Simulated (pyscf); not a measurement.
Four-centre exchange: H₂Al–Cl + H₂O -> HO–AlH–Cl + H₂

Gas phase, singlet surface, charge 0. Bonds broken: Al2–H3, O5–H6. Bonds formed: Al2–O5, H3–H6. PySCF, gas phase, ωB97X-D3(BJ)/def2-SVP geometries.

Transition state (Å):

```xyz
7

Cl    -0.3837    -0.2158     2.3386
Al    -1.3149     0.2696     0.5073
H     -1.3227    -1.1556    -0.5529
H     -2.6500     1.0891     0.4639
O     -0.0521     0.6037    -0.8069
H     -0.5669    -0.5328    -0.9248
H      0.8992     0.6280    -0.6386
```

One imaginary mode, 1308i cm⁻¹; descent along it reached the two sides named, in the forms told below.

```tsv
bond	change	reactant side (Å)	saddle	product side
Al2–H3	breaks	1.590	1.776	2.360
O5–H6	breaks	0.969	1.253	2.9
Al2–O5	forms	2.016	1.853	1.697
H3–H6	forms	2.8	1.048	0.763
```

Electronic energies relative to the separated reactants (kcal/mol):

```json
[
 {"level": "ωB97X-D3(BJ)/def2-TZVP", "barrier": "-7.3", "reaction energy": "-30.4", "reverse barrier": "23.1"},
 {"level": "PBE/def2-TZVP", "barrier": "-10.1", "reaction energy": "-29.4", "reverse barrier": "19.3"},
 {"level": "r²SCAN/def2-TZVP", "barrier": "-11.6", "reaction energy": "-32.3", "reverse barrier": "20.6"},
 {"level": "B3LYP-D3(BJ)/def2-TZVP", "barrier": "-7.2", "reaction energy": "-30.9", "reverse barrier": "23.7"},
 {"level": "PBE0-D3(BJ)/def2-TZVP", "barrier": "-8.9", "reaction energy": "-28.9", "reverse barrier": "20.0"},
 {"level": "M06-2X/def2-TZVP", "barrier": "-8.3", "reaction energy": "-33.5", "reverse barrier": "25.3"},
 {"level": "ωB97M-D3(BJ)/def2-TZVP", "barrier": "-6.3", "reaction energy": "-30.1", "reverse barrier": "23.7"},
 {"level": "HF/def2-TZVP", "barrier": "7.2", "reaction energy": "-27.7", "reverse barrier": "34.9"}
]
```

With ωB97M-D3(BJ)/def2-TZVP energies and thermal terms (ideal gas, 1 atm, RRHO with modes under 100 cm⁻¹ raised to 100, one conformer, R ln 2 for chiral ones without a mode under 150 cm⁻¹), in kcal/mol:

| T (K) | ΔH‡ | ΔG‡ | ΔH | ΔG |
|---|---|---|---|---|
| 298 | -7.4 | 2.6 | -32.3 | -30.7 |
| 600 | -7.4 | 12.8 | -31.2 | -29.5 |
| 900 | -6.9 | 22.8 | -30.3 | -28.8 |
| 1200 | -6.1 | 32.6 | -29.7 | -28.4 |

On the reactant side the descent ends in an adduct with a Al–O contact, 25.4 kcal/mol under the separated species and 18.1 kcal/mol under the saddle at ωB97X-D3(BJ)/def2-TZVP. At ωB97X-D3(BJ)/def2-TZVP, PBE, r²SCAN, B3LYP-D3(BJ), PBE0-D3(BJ), M06-2X, ωB97M-D3(BJ) the saddle lies under the separated reactants, which points to a path from their complex (located at ωB97X-D3(BJ) alone). What is counted as formed (Al–O) is already present as a longer contact in the reactant adduct; forming that adduct is a step of its own. At the saddle there is also a short Al–H contact that neither side keeps. This is the saddle that the search found; another between the same sides may lie lower.
